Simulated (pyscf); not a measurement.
Thermochemistry of product channels of F–CH(F)–Si(F)(F)–O–Si(F)(F)–F (SMILES FC(F)[Si](F)(F)O[Si](F)(F)F) on the singlet surface, in eV, from ωB97M-D3(BJ)/def2-TZVP energies (ideal gas, 1 atm, RRHO with modes under 100 cm⁻¹ raised to 100, one conformer, R ln 2 for chiral ones without a mode under 150 cm⁻¹). Structures and frequencies: ωB97X-D3(BJ)/def2-SVP in PySCF.

```tsv
products	ΔE	ΔH(298 K)	ΔG(298 K)	ΔG(1200 K)
F–CH(F)–O–Si(F)(F)–F (SMILES FC(F)O[Si](F)(F)F) + F–Si:–F (SMILES F[Si]F) [singlet]	+2.59	+2.54	+2.00	+0.51
F–C:–Si(F)(F)–O–Si(F)(F)–F (SMILES F[C][Si](F)(F)O[Si](F)(F)F) [singlet] + HF (SMILES F)	+3.70	+3.55	+3.06	+1.55
```

These are energies of the channels, which say nothing of barriers. F–C:–Si(F)(F)–O–Si(F)(F)–F [singlet] is an excited spin state, 0.28 eV over the triplet at ωB97X-D3(BJ). A restricted singlet here is unstable towards spin polarisation, as is usual where a triplet lies low; its energy is less safe.
